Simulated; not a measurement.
# HB–BH, singlet: reading a ladder of total energies

Geometry: a point of a stretch scan, not a stationary point.

```xyz
4

B     0.0000    0.0000    0.2650
B     0.0000    0.0000   -1.2601
H     0.0000    0.0000    3.4310
H     0.0000    0.0000   -2.4358
```

Basis 6-31G. Correlated methods freeze the noble-gas cores, which leaves 8 electrons in 20 orbitals. R marks a restricted (for open shells ROHF) determinant.

Full CI is exact within this basis and frozen core; it isn't the basis-set limit.

The determinant fills πx and πy unequally, so it is a mixture of Σ and Δ, which weighs on every level built on one determinant.

Runs differ by some tens of microhartree through their thresholds, so steps under 0.03 kcal/mol mean nothing.

```json
{"level": "RHF", "total energy (hartree)": "-50.081217"}
{"level": "RMP2", "total energy (hartree)": "-50.228347"}
{"level": "RCCSD*", "total energy (hartree)": "-50.308001"}
{"level": "RCCSD(T)*", "total energy (hartree)": "-50.321476"}
{"level": "RCCSDT*", "total energy (hartree)": "-50.321300"}
{"level": "RCCSDT(Q)*", "total energy (hartree)": "-50.322480"}
{"level": "RCCSDTQ*", "total energy (hartree)": "-50.322608"}
{"level": "full CI", "total energy (hartree)": "-50.322767"}
```

Q: What is the correlation energy at full CI, and what share of it do RMP2 and RCCSD recover?

A: E(corr) = -50.322767 − (-50.081217) = -0.241550 hartree = -6.573 eV. RMP2: -0.147130 / -0.241550 = 60.91 %. RCCSD: -0.226784 / -0.241550 = 93.89 %.

Q: By how many kcal/mol does RCCSD(T) miss full CI (1 hartree = 627.509 kcal/mol), and which steps make up the rest?

A: -50.321476 − (-50.322767) = 0.001291 hartree = 0.81 kcal/mol. Steps: RCCSDT − RCCSD(T) = 0.11, RCCSDT(Q) − RCCSDT = -0.74, RCCSDTQ − RCCSDT(Q) = -0.08, full CI − RCCSDTQ = -0.10 kcal/mol. With more than one leading determinant such errors change with state and geometry, and needn't cancel in differences.

An asterisk marks runs whose energy the program itself flagged as in doubt.

Time and hardware: 25 timed runs behind this (inputs of 4 atoms) needed 0.33 to 55 s of wall time each (median 4.5 s), on one thread of Arm Neoverse V1. For example: CCSD(T)/6-31G (2 runs), 0.96 to 3 s each; CCSDT(Q)/6-31G (2 runs), 2.2 to 17 s each; CCSDTQ/6-31G, 19 s. Launch command: `dft run in.yaml --threads 1 --pin off --events-out ev --progress --plain --max-ram 2393MiB`. This isn't a like-for-like benchmark. The hosts were shared with other jobs. The program was a development build.
